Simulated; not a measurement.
Energy profile

The step: C₃H₆ (C=CC) + HF → C₃H₆ (C=CC) + HF; bonds formed: H1–F7, C5–H6; bonds broken: H1–C2, H6–F7 (atoms numbered as in the saddle structure below).

```xyz
11
angstrom
H 0.3334 0.7076 0.9990
C 1.1765 0.4687 0.0701
C 0.3754 -0.6261 -0.2884
H 0.6928 -1.6111 0.0533
C -0.9678 -0.4776 -0.6663
H -1.1730 0.0428 0.4816
F -0.9010 0.8301 1.5568
H 2.1786 0.2728 0.4327
H 1.0604 1.3871 -0.5031
H -1.5504 -1.3730 -0.8479
H -1.2247 0.3786 -1.2879
```

Electronic energies by CCSD(T) at an estimated basis limit (MP2 extrapolated from triple and quadruple zeta, plus CCSD(T) − MP2 in triple zeta), on PBE0-D4/def2-TZVP structures; C₃H₇F, singlet; no counterpoise correction. Basis: def2-TZVPP and def2-QZVPP; cores frozen in the correlated methods. Extrapolation: Hartree–Fock as exp(−7.88 √X), correlation as X^−2.97.

(1) Give the profile in kcal/mol, counted from the separated reactants. (An estimate is asked for; the value comes from the calculation.)

No T1 diagnostic of these runs exceeds 0.020.

Answers

(1) Computed:
```
                                                                                                           point  kcal/mol
separated: C₃H₆ (linked as [CH2][CH][CH3]; H1, C2, C3, H4, C5, H8, H9, H10, H11; singlet) + HF (H6, F7; singlet)      0.00
                                                                                                 start structure     -5.20
                                                                                                          saddle     50.63
                                                                                                   end structure     -5.20
separated: HF (H1, F7; singlet) + C₃H₆ (linked as [CH2][CH][CH3]; C2, C3, H4, C5, H6, H8, H9, H10, H11; singlet)      0.00
```

For scale, one of the runs: CCSD(T)/def2-TZVPP, 222 basis functions, launched by `dft run in.yaml --threads 4 --pin off --events-out ev --progress --plain --max-ram 9574MiB`. Hardware: 4 CPU threads of an Arm Neoverse V1, shared host. Wall time 81 s; peak host memory 3.8 GiB.
